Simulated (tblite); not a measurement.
**C4H3O (SMILES CC#C[C]=O) at GFN2-xTB**

Aim: the vertical ionisation energy of C4H3O at GFN2-xTB, from 2 runs. The job is set up through an ASE script.

The results are computed with tblite 0.8.0.

13 further runs of the same task are left out: 13 set aside as unsound or not needed.

### 1 The structure to begin with

The species is C4H3O (8 atoms), meant as a doublet with charge 0. As SMILES, `CC#C[C]=O`. The shape is that of a GFN2-xTB optimisation.

Bond lengths: C1–C2 1.440 Å, C2–C3 1.256 Å, C3–C4 1.295 Å, C4–O5 1.176 Å, C1–H6 1.091 Å, C1–H7 1.092 Å, C1–H8 1.094 Å. Angles: C1–C2–C3 152.6°, C2–C3–C4 161.6°, C3–C4–O5 168.6°, C2–C1–H6 110.5°, C2–C1–H7 108.0°, C2–C1–H8 112.5°, H6–C1–H7 107.9°, H6–C1–H8 109.2°, H7–C1–H8 108.5°.

### 2 Energy and gradient at GFN2-xTB

Input file run.py:

```python
"""GFN2-xTB energy and gradient with ASE"""
import json
import numpy as np
from ase import Atoms
from tblite.ase import TBLite
from ase.units import Hartree
from ase.units import Debye

molecule = Atoms(
    symbols=["C", "C", "C", "C", "O", "H", "H", "H"],
    positions=[
        [-0.419050, -0.961150, 1.054280],
        [0.263290, -0.163940, 0.068260],
        [0.291420, 0.709910, -0.834160],
        [0.726280, 1.540720, -1.727600],
        [0.897270, 2.364170, -2.549910],
        [0.031070, -1.952690, 1.123070],
        [-0.302610, -0.472610, 2.023380],
        [-1.487660, -1.064410, 0.842690],
    ],
)
start = molecule.get_positions()

molecule.calc = TBLite(
    method="GFN2-xTB",
    charge=0,
    multiplicity=2,
    accuracy=0.1,
    spin_polarization=1.0,
    verbosity=0,
)
print(f"Potential energy: {molecule.get_potential_energy() / Hartree:.6f} Eh")
print(f"Dipole: {np.linalg.norm(molecule.get_dipole_moment()) / Debye:.4f} D")
print("Charges:", np.round(molecule.get_charges(), 4))
print("Forces (eV/angstrom):")
for a, F in zip(molecule, molecule.get_forces()):
    print(f"{a.symbol:<2} {F[0]:11.6f} {F[1]:11.6f} {F[2]:11.6f}")
json.dump(dict(energy=molecule.get_potential_energy(), forces=molecule.get_forces().tolist(), dipole=molecule.get_dipole_moment().tolist(), charges=molecule.get_charges().tolist(),
               symbols=molecule.get_chemical_symbols(), start=start.tolist(), final=molecule.positions.tolist()), open("results.json", "w"))
```

Started as:

```
$ python run.py
```

Output:

```text
Potential energy: -14.025447 Eh
Dipole: 3.7026 D
Charges: [-0.0901 -0.0132 -0.0824  0.2218 -0.248   0.0708  0.0796  0.0616]
Forces (eV/angstrom):
C    -0.013878   -0.031311    0.029019
C    -0.012661   -0.013229    0.023779
C     0.029162    0.085493   -0.068375
C    -0.011879   -0.036712    0.049143
O    -0.001699   -0.004340   -0.024470
H     0.000996    0.005958   -0.009503
H    -0.002012   -0.010827    0.004352
H     0.011971    0.004969   -0.003946
```

Wall time 0.3 s (1 thread of Intel Xeon at 2.70GHz, shared host).

### 3 The singlet cation at the same level

Input file start.xyz:

```xyz
8

C     -0.419050    -0.961150     1.054280
C      0.263290    -0.163940     0.068260
C      0.291420     0.709910    -0.834160
C      0.726280     1.540720    -1.727600
O      0.897270     2.364170    -2.549910
H      0.031070    -1.952690     1.123070
H     -0.302610    -0.472610     2.023380
H     -1.487660    -1.064410     0.842690
```

Input file calc.py:

```python
# GFN2-xTB energy and gradient with ASE
import json
import numpy as np
from ase.io import read
from tblite.ase import TBLite
from ase.units import Debye

mol = read("start.xyz")
start = mol.get_positions()

mol.calc = TBLite(
    method="GFN2-xTB",
    charge=1,
    accuracy=0.1,
    spin_polarization=1.0,
    verbosity=0,
)
print(f"E: {mol.get_potential_energy():.6f} eV")
print(f"Dipole: {np.linalg.norm(mol.get_dipole_moment()) / Debye:.4f} D")
print("Charges:", np.round(mol.get_charges(), 4))
print("Forces (eV/angstrom):")
for a, F in zip(mol, mol.get_forces()):
    print(f"{a.symbol:<2} {F[0]:11.6f} {F[1]:11.6f} {F[2]:11.6f}")
json.dump(dict(energy=mol.get_potential_energy(), forces=mol.get_forces().tolist(), dipole=mol.get_dipole_moment().tolist(), charges=mol.get_charges().tolist(),
               symbols=mol.get_chemical_symbols(), start=start.tolist(), final=mol.positions.tolist()), open("results.json", "w"))
```

Started as:

```
$ python calc.py
```

Output:

```text
E: -369.821208 eV
Dipole: 0.5120 D
Charges: [-0.1228  0.1544  0.0206  0.3497  0.0239  0.1888  0.1916  0.1938]
Forces (eV/angstrom):
C     1.376190    0.750804   -0.969895
C    -2.348765    0.267621    0.103257
C     0.765471   -1.914941    1.810240
C     0.489819    4.502140   -4.427348
O    -0.454836   -3.603640    3.516920
H     0.044448   -0.123249    0.012545
H     0.050976    0.035999    0.180254
H     0.076697    0.085266   -0.225973
```

Run time: 1.2 s. Hardware: 1 thread of Intel Xeon at 2.70GHz, shared host.

### 4 Outcome

Level: GFN2-xTB.

```
                                          quantity         value
                       doublet C4H3O: total energy  -14.02545 Eh
                      doublet C4H3O: dipole moment        3.70 D
           doublet C4H3O: largest force on an atom    0.113 eV/Å
                      singlet cation: total energy  -13.59068 Eh
          singlet cation: largest force on an atom    6.333 eV/Å
vertical ionisation energy (to the singlet cation)     11.831 eV
```

In words: Removing an electron at fixed nuclei costs 11.83 eV (273 kcal/mol). Only the singlet of the ionised species was computed; a triplet could lie lower. xTB total energies overstate such differences by several eV unless an empirical shift is taken off; none is applied here. Mulliken charges (doublet C4H3O) run from -0.25 on O5 to +0.22 on C4. Mulliken charges (singlet cation) run from -0.12 on C1 to +0.35 on C4.
